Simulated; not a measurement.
# Reading a saddle point

A first-order saddle point of CH₇OSi, doublet, PBE0-D4/def2-TZVP, with one imaginary mode of 955i cm⁻¹:

```xyz
10
angstrom
H -0.1377 -0.4196 0.2360
Si 0.9245 0.1396 -0.8321
O 0.5551 1.7447 -0.9540
C -1.2703 -0.7517 1.3017
H 0.7850 -0.5501 -2.1492
H 2.3265 -0.0606 -0.3586
H 1.0653 2.2813 -1.5617
H -0.7063 -1.3285 2.0256
H -1.9759 -1.3015 0.6898
H -1.5663 0.2463 1.6024
```

Program: an electronic-structure code. Basis: def2-TZVPP and def2-QZVPP. Cores are frozen in the correlated methods; orbitals are unrestricted. Extrapolation: Hartree–Fock as exp(−7.88 √X), correlation as X^−2.97.

Question: Which contacts change along the imaginary mode, and what lies on either side? (Judge from chemistry; the calculation decides.)

Answer: The calculation gives: The step is SiH₄O ([OH][SiH3]) + CH₃ → SiH₃O ([OH][SiH2]) + CH₄, with the molecules in contact on both sides. Shortening one way: H1–C4; lengthening the same way: H1–Si2.
| pair | one side (Å) | saddle (Å) | other side (Å) |
| --- | --- | --- | --- |
| H1–C4 | 3.75 | 1.59 | 1.09 |
| H1–Si2 | 1.48 | 1.61 | 3.49 |

Question: Which side is lower, and how far does the saddle lie above each? (Judge from chemistry; the value comes from the calculation.)

Answer: By the calculation: The side with H1–C4 short is lower by 0.646 eV; the saddle lies 1.120 eV above it and 0.474 eV above the other (CCSD(T) at an estimated basis limit (MP2 extrapolated from triple and quadruple zeta, plus CCSD(T) − MP2 in triple zeta); electronic energies).

T1 diagnostic: at most 0.014. ⟨S²⟩ of the unrestricted Hartree–Fock references: 0.75 to 0.78 (a pure state has 0.75).

Radical steps of this kind take place in plasma deposition and etching.

Labels in which every atom is bracketed show which atoms are joined, not bond orders.

For scale, one of the runs: CCSD(T)/def2-TZVPP, 202 basis functions, launched by `dft run in.yaml --threads 4 --pin off --events-out ev --progress --plain --max-ram 9574MiB`. Time: 64 s of wall clock on 4 CPU threads of a Oxide Virtual Turin-like; the host was shared. Peak host memory: 6.5 GiB.
